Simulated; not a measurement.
# Smallest direct gap on the k points sampled of diamond-structure Si at several levels of theory

No measured gap is used here.

All levels are at the same measured cell (a = 5.43 Å).

Question: Put these levels in order of the smallest direct gap on the k points sampled that they give for diamond-structure Si, smallest first: B3LYP (VWN-RPA form), G0W0@HSE06, Hartree–Fock.

Answer: G0W0@HSE06 (3.58 eV), B3LYP (VWN-RPA form) (3.83 eV), Hartree–Fock (9.04 eV)

At these levels the smallest gap is indirect and lower: B3LYP (VWN-RPA form) 1.77, Hartree–Fock 6.34, G0W0@HSE06 1.41 eV. Computed values are for a static lattice.  G0W0@HSE06: GW on a hybrid start was not checked against another program. The program's density-functional and Hartree–Fock values are scalar-relativistic unless marked +SOC, with PAW data made under PBE.
